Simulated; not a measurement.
# C3H3N: ladder of methods at one geometry in Python

How do the methods compare on C3H3N, in result and in cost? A script is to give a ladder of methods at one geometry; the system is C3H3N.

Computed with an electronic-structure code through its Python package. The levels of theory stand in the script.

## Step 1: The structure

Bond lengths: C1–C2 1.339 Å, C2–C3 1.422 Å, C3–N4 1.160 Å, C1–H5 1.087 Å, C1–H6 1.086 Å, C2–H7 1.084 Å. Angles: C1–C2–C3 122.5°, C1–C2–H7 120.4°, C3–C2–H7 117.1°, C2–C1–H5 121.8°, C2–C1–H6 120.7°, H5–C1–H6 117.4°, C2–C3–N4 179.8°.

No structure file is read: the coordinates are typed or built in the script.

## Step 2: The code

File methods_c3h3n.py:

```python
"""One geometry of C3H3N, method by method."""

from pathlib import Path
import logging
import sys

import dft as az
import numpy as np

logging.basicConfig(stream=sys.stdout, format="%(levelname)s:%(name)s:%(message)s")
log = logging.getLogger("c3h3n")
log.setLevel(logging.INFO)

BASIS = "def2-SVP"


def main() -> None:
    molecule = (
        az.Crystal.molecule()
        .atom("C", (-1.0186, 0.2499, -0.0156))
        .atom("C", (0.1039, -0.4795, -0.0373))
        .atom("C", (1.3961, 0.1049, 0.0597))
        .atom("N", (2.4522, 0.5772, 0.1386))
        .atom("H", (-0.9973, 1.3326, 0.0779))
        .atom("H", (-1.9911, -0.2264, -0.0918))
        .atom("H", (0.0547, -1.5587, -0.1315))
    )

    calculation = molecule.calculation().basis(gaussian=BASIS)

    log.info("functional    E (Ha)        dipole (D)   HOMO (eV)  LUMO (eV)")
    for name in ["revpbe", "b3lyp", "lc_wpbe", "r2scan", "hse06", "hf"]:
        report = calculation.functional(name).forces().orbitals().run(threads=1, backend="cpu", runs_dir="runs").report
        lines = Path(report["orbitals_path"]).read_text().splitlines()
        field_of = lambda key: [line.split("=")[1].strip() for line in lines if line.startswith(key)]
        orbitals = [(27.211386 * float(e), s, float(n)) for e, s, n in zip(field_of("Ene="), field_of("Spin="), field_of("Occup="))]
        homo = max(e for e, _, n in orbitals if n > 0.5)
        lumo = min(e for e, _, n in orbitals if n < 0.5)
        dipole = 4.803205 * np.linalg.norm(report["charge_distribution"]["dipole_moment_e_ang"])
        log.info(f"{name:10s} {report['free_energy_ev'] / 27.211386246:14.6f} {dipole:9.3f} {homo:11.3f} {lumo:10.3f}")


if __name__ == "__main__":
    main()
```

## Step 3: The input behind the calls

The engine receives this input (first run):

```yaml
crystal:
  periodic: [false, false, false]
  atoms:
    - { symbol: C, position_ang: [-1.0186, 0.2499, -0.0156] }
    - { symbol: C, position_ang: [0.1039, -0.4795, -0.0373] }
    - { symbol: C, position_ang: [1.3961, 0.1049, 0.0597] }
    - { symbol: "N", position_ang: [2.4522, 0.5772, 0.1386] }
    - { symbol: H, position_ang: [-0.9973, 1.3326, 0.0779] }
    - { symbol: H, position_ang: [-1.9911, -0.2264, -0.0918] }
    - { symbol: H, position_ang: [0.0547, -1.5587, -0.1315] }
basis:
  gaussian:
    orbitals: def2-SVP
hamiltonian:
  xc: revpbe
output:
  orbitals: {}
  forces: true
```

## Step 4: Running it

On the command line:

```
$ python methods_c3h3n.py
```

What it wrote:

```text
INFO:c3h3n:functional    E (Ha)        dipole (D)   HOMO (eV)  LUMO (eV)
INFO:c3h3n:revpbe        -170.660834     3.639      -7.116     -2.476
INFO:c3h3n:b3lyp         -170.704162     3.766      -8.057     -1.763
INFO:c3h3n:lc_wpbe       -170.573530     3.853     -11.037      0.739
INFO:c3h3n:r2scan        -170.594494     3.844      -7.458     -2.468
INFO:c3h3n:hse06         -170.484971     3.838      -7.952     -1.990
INFO:c3h3n:hf            -169.635453     4.259     -10.801      2.315
```

Run time: 8.5 s. Hardware: 1 thread of Arm Neoverse V2, shared host; peak memory 0.19 GiB.

## Step 5: Inputs of later runs

The engine's inputs for some of the other runs:

Run 3, against run 1:

```diff
@@ -15 +15 @@
-  xc: revpbe
+  xc: lc_wpbe
```

Run 5, against run 1:

```diff
@@ -15 +15 @@
-  xc: revpbe
+  xc: hse06
```

Run 6, against run 1:

```diff
@@ -15 +15 @@
-  xc: revpbe
+  xc: hf
```

Lines on the test bed's own set-up are left out of the output.

## Step 6: The engine's runs

One row for each of the 6 runs:

```csv
run,functional,energy (eV),SCF cycles,CPU time (s)
1,revpbe,-4643.9179,17,1.2
2,b3lyp,-4645.0969,15,1.3
3,lc_wpbe,-4641.5422,17,1.4
4,r2scan,-4642.1127,17,2.2
5,hse06,-4639.1324,15,1.5
6,hf,-4616.0158,11,0.51
```

Totals hang on method, basis and potentials, so only like runs compare.

The fields below are those of run 1.

## Step 7: Orbitals and fields

Orbitals, density, ELF and potential are computed afterwards from the orbital file.

Frontier orbitals at revPBE/def2-SVP, with the share of their density that lies nearest to each atom:

```csv
orbital,energy (eV),lies on
HOMO-1,-8.16,N4 53 %; C3 37 %
HOMO,-7.12,N4 30 %; C1 30 %; C2 22 %
LUMO,-2.48,C1 32 %; C2 22 %; N4 18 %
```

ELF in a plane through or near 7 of the atoms.

Ten even steps from ' ' (0.00) to '@' (1.00):
```
                                                        
                                                        
                                                        
                      ..--****--..                      
                      ++@@@@@@@@**                      
                      **@@@@@@@@##                      
              ....    ++@@@@@@@@++      ....            
          ..::--====::==##%%%%**::  ==##@@%%::          
      ..::====++##****%%++++..**==++@@@@@@@@##          
      ==**######%%--..@@##::--%%++##@@@@@@@@%%          
    ..**%%@@==::##--::**##==##++--::@@@@@@@@**          
    ::##%%@@++==**%%**++--..--++--==******++::          
    ..**%%@@@@%%####**==..  ==@@@@@@**::                
      --**%%%%##++----..  ..**@@@@@@%%--                
        ..======::::..    ..**@@@@@@%%==                
                            ==@@@@@@++..                
                              ..::::                    
                                                        
                                                        
                                                        
```
The map spans 10.1 Å across and 8.3 Å up, centred on the molecule. Atoms in the plane (x, y in Å): C1 (1.0, -0.3), C2 (-0.1, 0.5), C3 (-1.4, -0.1), N4 (-2.5, -0.5), H5 (0.9, -1.4), H6 (2.0, 0.2), H7 (0.0, 1.6).

log10 of the density (e/Å³) in the same plane.

Ten even steps from ' ' (-4.0) to '@' (1.7):
```
                                                        
                                                        
                      ............                      
                    ..::------::::..                    
                ....::--========--::..                  
            ..::::::--==++****++==--::::....            
        ..::--------==++**####**++==----::::..          
      ..::--====++++++****####**++========--::..        
    ..----==++++********##%%##**********++==--....      
  ..::--==++**############@@############**++--::..      
  ..--==++**##%%####@@##****####%%%%##**++++--::..      
  ..--==++**%%@@######****++**######****++==--..        
  ..::==++**####****++++==++++**####**++==--::..        
    ::--==++++++++++====--==++**##**++==--::..          
      ::----========--------==++++++==--::..            
        ..::::::::::::..::::--======--::..              
              ....        ..::::::::::..                
                              ......                    
                                                        
                                                        
```
The map spans 10.1 Å across and 8.3 Å up, centred on the molecule. Atoms in the plane (x, y in Å): C1 (1.0, -0.3), C2 (-0.1, 0.5), C3 (-1.4, -0.1), N4 (-2.5, -0.5), H5 (0.9, -1.4), H6 (2.0, 0.2), H7 (0.0, 1.6).

On the surface of density 0.002 e/bohr³ the electrostatic potential runs from -1.68 V near N4 to 1.40 V near H7.

## Step 8: Outcome

| quantity | value |
| --- | --- |
| runs compared | 6 |
| HOMO-LUMO gap of the mean field (revPBE/def2-SVP) | 4.64 eV |

All 6 runs converged (11 to 17 cycles). Notes:
- The geometry is a force-field or estimated start, not a minimum of this method, and the basis set is short of its limit. A lower total doesn't mark the better method: functionals have no common bound, and MP2 and coupled cluster aren't variational.
- b3lyp holds the VWN-RPA fit, as in Gaussian; the form of ORCA and Turbomole is b3lyp5.
- Levels such as HOMO and LUMO are orbital energies: with these approximate functionals they aren't the ionisation energy and electron affinity, and their gap isn't the fundamental gap.
- hse06 follows the composition of plane-wave codes, whose totals differ by tens of mHa, up to about 0.1 Ha, from the form usual in Gaussian-basis programs (wpbeh).
